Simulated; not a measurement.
## Correcting a cheap level on S-containing molecules

The atomisation enthalpy at 298 K in kJ/mol of 8 S-containing molecules: x at PBE0-D4/def2-TZVPP, y from tabulated heats of molecules and atoms (CRC Handbook of Chemistry and Physics). Shapes, held fixed at every level: PBE0-D4/def2-TZVP. Flexible molecules stand in one conformer, not always the lowest. Computed values hold a harmonic thermal term (PBE0-D4/def2-TZVP) and the atoms' spin-orbit lowering. Programs: an electronic-structure code.

```
                   molecule  x (kJ/mol)  y (kJ/mol)
C2H6OS (dimethyl sulfoxide)        3425        3419
    C3H6S2 (1,3-dithiolane)        4029           ?
C3H8S2 (1,3-propanedithiol)        4508        4478
C4H8S (tetrahydrothiophene)        4969        4923
     C4H10S (1-butanethiol)        5444        5412
C4H10S2 (diethyl disulfide)        5724        5681
C4H10OS (diethyl sulfoxide)        5798        5779
            C5H10S (thiane)        6163        6105
```

Problem. Fit y = c + s·x to the known rows and predict y for C3H6S2.

Solution. 
1. Means of the 7 rows: x = 5147.29, y = 5113.9.
2. Σ(Δx)² = 5282483, Σ(Δx·Δy) = 5214628, so the slope is 5214628/5282483 = 0.98715.
3. Intercept: 5113.9 − (0.98715) × 5147.29 = 32.8. The largest residual of the fit is 23.
4. C3H6S2: 32.8 + 0.98715 × 4029 = 4010 kJ/mol.

The tabulated heats give 4003 kJ/mol, so the prediction is off by +7 kJ/mol, within the largest residual. Uncorrected, PBE0-D4/def2-TZVPP misses it by +26 kJ/mol, and the other rows by 33 on average. The line removes about 70 % of this miss. Left out in turn, the other rows are missed by 14 kJ/mol on average, so much of the error is systematic among these molecules.

Time and hardware: 16 timed runs behind this (inputs of 10 to 16 atoms) needed 1.8 s to 4.7 min of wall time each (median 43 s), on 2 to 4 threads of various AMD EPYC, Arm Neoverse and Intel Xeon processors, plus one NVIDIA H100 GPU for 6 of the runs. The hosts and some GPUs were shared with other jobs. The program was a development build.
